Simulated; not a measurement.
Job for the program: R-wB97X-V/def2-TZVPPD on H2S (SMILES S) with ghost functions, monomers drawn apart or pushed together. Files ending in .json are basis or fitting sets from the Basis Set Exchange.

Input:
```yaml
crystal:
  periodic: [false, false, false]
  atoms:
    - {symbol: S, position_ang: [-0.31625139, 0.11783703, -0.45729565]}
    - {symbol: H, position_ang: [-0.22977986, 1.43462952, -0.20979202]}
    - {symbol: H, position_ang: [0.59313329, -0.17891188, 0.48813437]}
basis:
  gaussian:
    orbitals: def2-TZVPPD.json
    ghost_atoms:
      - {symbol: C, position_ang: [-0.75454549, -0.78393171, 3.69278629]}
      - {symbol: Cl, position_ang: [1.03571076, -0.71605946, 3.53153375]}
      - {symbol: H, position_ang: [-1.18587016, -0.54887307, 2.72410021]}
      - {symbol: H, position_ang: [-1.02634776, -1.78729934, 4.00553194]}
      - {symbol: H, position_ang: [-1.05274268, -0.05449715, 4.43940788]}
hamiltonian:
  xc: {name: wB97X-V}
scf: {lower_state_search: off}
```

It printed:

```
WARN dft: RAYON_NUM_THREADS=1 ignored (pool sized by the plan → 1); use --threads N
Functional definition: wB97X-V
these checks for a lower state are left out or cut short: stability, starts, cluster_reference, orbital_swaps, neighbouring_geometries, increment
integrals: 0.19 GiB planned
1092 factors; their error is unknown
integrals: 0.22 GiB planned
286 factors; integrals over basis functions are off by at most 3.7e-5 eV
mean field: 1.28 GiB planned
mean field evaluation 1: about -10866.2951 eV, gradient 1.0e1 eV
mean field evaluation 2: about -10866.5984 eV, gradient 6.5e0 eV
mean field evaluation 4: about -10866.6782 eV, gradient 2.2e-1 eV
mean field evaluation 8: about -10866.6937 eV, gradient 1.3e-2 eV
mean field -10866.69365745 eV, -399.3436262018 hartree, gradient 6.2e-6 eV, S^2 0.000000; 0 other end points of the search recorded, 0 dependent functions left out
reference -10866.69365504 eV, -399.3436261131 hartree; 9, 9 occupied and 215, 215 virtual orbitals, 1092 factors
Total energy: -10866.69365504 eV, -399.3436261131 hartree
Checks for a lower state left out: stability, starts, cluster_reference, orbital_swaps, neighbouring_geometries, increment
```

Self-consistency was reached.

Cost: about 6 core-seconds (a rough figure).
